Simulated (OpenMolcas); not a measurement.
# BN (SMILES B#N), step by step

Aim: a single-point energy (triplet BN, ROHF/6-31G**), then a single-point energy (triplet BN, CASSCF(10,10)/6-31G**), then a single-point energy (triplet BN, CASPT2(10,10)/6-31G**), then the energy (triplet BN, CASPT2(10,10)/6-31G**) of BN. 

The results are computed with OpenMolcas 26.06.

## Step 1: The structure to begin with

The species is BN (2 atoms), meant as a triplet with charge 0. As SMILES, `B#N`. Geometry: relaxed at PBE0-D4/def2-TZVP.

Bond lengths: B1–N2 1.315 Å.

## Step 2: The energy at ROHF/6-31G(d,p) (RICD fitting, Cartesian functions, scramble 0.25) (run 1)

The input, step1.inp:

```
>>> EXPORT MOLCAS_PRINT=2

&GATEWAY
  Coord
  2
  angstrom
  B        0.000000       0.000000      -0.023520
  N        0.000000       0.000000       1.291950
  Basis
  6-31G**
  Group
  NoSym
  RICD

&SEWARD

&SCF
  UHF
  Spin
  3
  Scramble
  0.25
  PrOrbitals
  1 1

&RASSCF
  FileOrb
  $Project.UnaOrb
  Spin
  3
  Nactel
  2 0 0
  Inactive
  5
  Ras2
  2
  OutOrbitals
  Canonical
  OrbListing
  Nothing
```

Launch:

```bash
$ export MOLCAS_MEM=1860
$ pymolcas step1.inp > step1.log
```

Output (excerpt; [...] marks lines left out):

```text
--- Start Module: gateway ---
[...]
--- Stop Module: gateway /rc=_RC_ALL_IS_WELL_ ---
[...]
      Basis functions           30
[...]
--- Start Module: scf ---
[...]
       Convergence after  22 Iterations
[...]
::    Total SCF energy                                -78.9894794297
[...]
      Total spin, S                                     1.0173814465
[...]
--- Stop Module: scf /rc=_RC_ALL_IS_WELL_ ---
--- Start Module: rasscf ---
[...]
      Number of active orbitals                  2
[...]
      Spin quantum number                      1.0
[...]
      Active orbitals                            2
[...]
      Number of CSFs                             1
[...]
      Number of root(s) required                 1
[...]
      Convergence after 13 iterations
[...]
      printout of CI-coefficients larger than  0.05 for root  1
      energy=     -78.985446
      conf/sym  11     Coeff  Weight
             1  uu   1.00000 1.00000
      Natural orbitals and occupation numbers for root  1
      sym 1:   1.000000   1.000000
      ************************************************************************************************************************
      *                                                    Final results                                                     *
[...]
::    RASSCF root number  1 Total energy:    -78.98544579
[...]
      Total electronic charge=   12.000000
      Total            charge=   -0.000000
[...]
      Dipole Moment (debye):
      Origin of the operator (angstrom)=    0.0000    0.0000    0.7129
                   X= -8.2568E-07               Y=  3.1814E-07               Z= -2.7578E+00           Total=  2.7578E+00
      Quadrupole Moment (debye*angstrom):
[...]
--- Stop Module: rasscf /rc=_RC_ALL_IS_WELL_ ---
[...]
```

It took 1.6 s on 1 thread of Intel Xeon 6975P-C (Granite Rapids), shared host; peak memory 0.082 GiB.

## Step 3: The energy at CASSCF(10,10)/6-31G(d,p) (RICD fitting, Cartesian functions) (run 2)

The input, step2.input:

```
&GATEWAY
  COORD
  2
  angstrom
  B        0.000000       0.000000      -0.023520
  N        0.000000       0.000000       1.291950
  BASIS
  6-31G**
  GROUP
  NoSym
  RICD

&SEWARD

&RASSCF
  FILEORB
  $CurrDir/step1.RasOrb
  SPIN
  3
  NACTEL
  10 0 0
  INACTIVE
  1
  RAS2
  10
  ORBLISTING
  Nothing
  ORBAPPEAR
  Compact
```

Launch:

```bash
$ export MOLCAS_MEM=1860
$ pymolcas step2.input > step2.log
```

Output (excerpt; [...] marks lines left out):

```text
--- Start Module: gateway ---
[...]
--- Stop Module: gateway /rc=_RC_ALL_IS_WELL_ ---
--- Start Module: seward ---
[...]
      Basis functions           30
--- Stop Module: seward /rc=_RC_ALL_IS_WELL_ ---
--- Start Module: rasscf ---
[...]
      Number of active orbitals                 10
[...]
      Spin quantum number                      1.0
[...]
      Active orbitals                           10
[...]
      Number of CSFs                         29700
[...]
      Number of root(s) required                 1
[...]
 ###    WARNING: Large orbital rotation.                                     ###
 ###############################################################################
      Molecular orbital  10 of symmetry 1 MO space 2  weight is    0.387152
[...]
      Convergence after 18 iterations
[...]
      printout of CI-coefficients larger than  0.05 for root  1
      energy=     -79.103051
      conf/sym  1111111111     Coeff  Weight
            37  222udu0u00   0.05688 0.00324
           176  222uu20000  -0.96405 0.92938
           184  222uu00200   0.11949 0.01428
           280  22uu2d0u00  -0.05702 0.00325
           632  2220uuud00   0.09362 0.00877
          1426  22u022u000  -0.05811 0.00338
      Natural orbitals and occupation numbers for root  1
      sym 1:   1.999963   1.982199   1.963623   0.984489   1.005505   1.938273   0.031019   0.064061   0.020338   0.010530
      ************************************************************************************************************************
      *                                                    Final results                                                     *
[...]
::    RASSCF root number  1 Total energy:    -79.10305064
[...]
      Total electronic charge=   12.000000
      Total            charge=   -0.000000
[...]
      Dipole Moment (debye):
      Origin of the operator (angstrom)=    0.0000    0.0000    0.7129
                   X=  7.7231E-10               Y= -2.9449E-10               Z= -1.9365E+00           Total=  1.9365E+00
      Quadrupole Moment (debye*angstrom):
[...]
--- Stop Module: rasscf /rc=_RC_ALL_IS_WELL_ ---
[...]
```

Run time: 4.5 s. Hardware: 1 thread of Intel Xeon 6975P-C (Granite Rapids), shared host; peak memory 0.082 GiB.

Run 3 isn't shown in full; the table further down has it.

## Step 4: The distorted shape: a single-point energy at CASPT2(10,10)/6-31G(d,p) (RICD fitting, Cartesian functions, ipea shift 0.25 Eh, pt2 variant SS) (run 4)

The input, step4.input:

```
* BN CASPT2
>>> EXPORT MOLCAS_PRINT=2

&GATEWAY
 Coord
 2
 angstrom
 B        0.000000       0.000000      -0.681250
 N        0.000000       0.000000       1.291950
 Basis=6-31G**
 Group=NoSym
 RICD

&SEWARD

&RASSCF
 FileOrb=$CurrDir/step2.RasOrb
 Spin=3
 Nactel=10 0 0
 Inactive=1
 Ras2=10
 OrbListing=Nothing
 OrbAppear=Compact

&CASPT2
 Imaginary=0.2
```

Launch:

```bash
$ export MOLCAS_MEM=1860
$ pymolcas step4.input > step4.log
```

Output (excerpt; [...] marks lines left out):

```text
--- Start Module: gateway ---
[...]
--- Stop Module: gateway /rc=_RC_ALL_IS_WELL_ ---
[...]
      Basis functions           30
[...]
--- Start Module: rasscf ---
[...]
      Number of active orbitals                 10
[...]
      Spin quantum number                      1.0
[...]
      Active orbitals                           10
[...]
      Number of CSFs                         29700
[...]
      Number of root(s) required                 1
[...]
      Convergence after 12 iterations
[...]
      printout of CI-coefficients larger than  0.05 for root  1
      energy=     -78.980659
      conf/sym  1111111111     Coeff  Weight
             1  2222uu0000   0.88753 0.78771
            13  22u2200u00  -0.07160 0.00513
            36  222uduu000   0.05991 0.00359
            49  22u2du00u0   0.10859 0.01179
            86  22ud2uu000  -0.11883 0.01412
           177  222uudu000  -0.13471 0.01815
[...]
      Natural orbitals and occupation numbers for root  1
      sym 1:   1.999981   1.981123   1.888942   1.785807   1.001817   0.979620   0.222499   0.061806   0.071038   0.007367
      ************************************************************************************************************************
      *                                                    Final results                                                     *
[...]
::    RASSCF root number  1 Total energy:    -78.98065926
[...]
      Total electronic charge=   12.000000
      Total            charge=   -0.000000
[...]
      Dipole Moment (debye):
      Origin of the operator (angstrom)=    0.0000    0.0000    0.4234
                   X=  8.4208E-05               Y=  2.2317E-04               Z= -1.2487E+00           Total=  1.2487E+00
      Quadrupole Moment (debye*angstrom):
[...]
--- Stop Module: rasscf /rc=_RC_ALL_IS_WELL_ ---
[...]
--- Start Module: caspt2 ---
[...]
      E2 (Variational):          -0.0979680933
      Total energy:             -79.0786273542
[...]
      Reference weight:           0.96848
[...]
::    CASPT2 Root  1     Total energy:    -79.07862735
[...]
--- Stop Module: caspt2 /rc=_RC_ALL_IS_WELL_ ---
[...]
```

Run time: 11 s. Hardware: 1 thread of Intel Xeon 6975P-C (Granite Rapids), shared host; peak memory 0.082 GiB.

## Step 5: Overview of the runs

```
run                                                                                          level  scramble      active rule       partner  energy (Eh)  dipole moment (D) of the reference  wall time
  1                                ROHF/6-31G** (RICD fitting, Cartesian functions, scramble 0.25)      0.25                –          base   -78.985446                                2.76      1.6 s
  2                                      CASSCF(10,10)/6-31G** (RICD fitting, Cartesian functions)         –  frontier window          base   -79.103051                                1.94      4.5 s
  3  CASPT2(10,10)/6-31G** (RICD fitting, Cartesian functions, ipea shift 0.25 Eh, pt2 variant SS)         –  frontier window          base   -79.190047                                1.94      7.2 s
  4  CASPT2(10,10)/6-31G** (RICD fitting, Cartesian functions, ipea shift 0.25 Eh, pt2 variant SS)         –  frontier window  B1–N2 1.97 Å   -79.078627                                1.25       11 s
```

## Step 6: What came out

```
                                       quantity         value
                  distorted shape: total energy  -79.07863 Eh
distorted shape: dipole moment (CASSCF density)        1.25 D
```

**Reading.** Below the ROHF energy at the same shape and in the same basis (6-31G**): CASSCF(10,10) -117.6 mEh; CASPT2(10,10) -204.6 mEh. Active-space methods hold only the correlation inside their space unless a perturbation or CI step follows. All runs together took 24 s, the longest 11 s.
